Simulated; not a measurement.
Input for the program: R-r2SCAN/def2-TZVPPD on C4H4 (a complex), monomers drawn apart or pushed together. Files ending in .json are basis or fitting sets from the Basis Set Exchange.

Input:
```yaml
crystal:
  periodic: [false, false, false]
  atoms:
    - {symbol: C, position_ang: [0.02740433, -0.06384661, -1.16162393]}
    - {symbol: C, position_ang: [-0.01756274, 0.00859907, 0.03286184]}
    - {symbol: H, position_ang: [0.06687761, -0.12775417, -2.22156615]}
    - {symbol: H, position_ang: [-0.05588855, 0.07136604, 1.09553516]}
    - {symbol: C, position_ang: [-0.35696782, 0.50603866, 3.53366084]}
    - {symbol: C, position_ang: [0.34703136, -0.45854793, 3.44941809]}
    - {symbol: H, position_ang: [-0.98152102, 1.36272900, 3.61234388]}
    - {symbol: H, position_ang: [0.97167344, -1.31555258, 3.37440244]}
basis:
  gaussian:
    orbitals: def2-TZVPPD.json
hamiltonian:
  xc: {name: r2SCAN}
scf: {lower_state_search: off}
```

What total energy does the run end on?

-154.6158 hartree.
